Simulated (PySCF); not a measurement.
Match the calculated data to a structure.

All candidates are C5H10S.

| technique | computed result |
| --- | --- |
| UV, strongest line | among the 8 lowest singlet transitions: S6 at 7.80 eV (159 nm, f = 0.070) [TDDFT CAM-B3LYP/def2-SVPD] |
| Polarisability | 76.5 au [CAM-B3LYP/def2-SVPD] |
| Triplet | lowest triplet excitation (Tamm–Dancoff): 5.15 eV [TDA CAM-B3LYP/def2-SVPD] |
| Dipole | 1.94 D [CAM-B3LYP/def2-SVPD] |
| Rotational structure | rotational constants A, B, C: 4.639, 2.231, 2.010 GHz [GFN2-xTB] |
| UV, first state | lowest singlet excitation: 5.59 eV (222 nm, f = 0.006) [TDDFT CAM-B3LYP/def2-SVPD] |

Gas-phase values; electronic properties from PySCF, density fitting. Levels stand in brackets. Geometry: GFN2-xTB, one conformer, isolated molecule.

Question: Which candidate is it?
A. `CCC[C@@H]1CS1`
B. `CC[C@@H]1CCS1`
C. `SC1CCCC1`

Answer: C. It is `SC1CCCC1`. Numbering: `[SH:1][CH:2]1[CH2:3][CH2:4][CH2:5][CH2:6]1`. Its formula, C5H10S, gives 1 degree of unsaturation: 1 ring and 0 π bonds in the structure found. The optimised geometry has point group Cs and is an asymmetric top.

The others, at the same levels:
- `CCC[C@@H]1CS1` fails: its computed lowest singlet excitation is 4.91 eV (252 nm, f = 0.000) (against 5.59 eV), lowest triplet excitation (Tamm–Dancoff) is 4.50 eV (against 5.15 eV) and strongest line among the 8 lowest singlet transitions is S8 at 8.00 eV (155 nm, f = 0.045) (against S6 at 7.80 eV).
- `CC[C@@H]1CCS1` fails: its computed lowest singlet excitation is 4.54 eV (273 nm, f = 0.000) (against 5.59 eV), lowest triplet excitation (Tamm–Dancoff) is 4.09 eV (against 5.15 eV) and strongest line among the 8 lowest singlet transitions is S5 at 6.95 eV (178 nm, f = 0.054) (against S6 at 7.80 eV).

Each candidate is one conformer, not necessarily the lowest. Dipoles, sizes and rotational constants follow the conformer. The torsions of the flexible species, by atom-mapped SMILES:
- `[CH3:1][CH2:2][CH2:3][C@@H:4]1[CH2:5][S:6]1`: C1–C2–C3–C4 -179°, C2–C3–C4–C5 154°
- `[CH3:1][CH2:2][C@@H:3]1[CH2:4][CH2:5][S:6]1`: C1–C2–C3–C4 -73°

The conformers of `SC1CCCC1` aren't listed.

Cost: 3 timed runs behind this (TDDFT CAM-B3LYP/def2-SVPD; inputs of 16 atoms) took 29 to 86 s of wall time each, on one thread (processor not recorded).
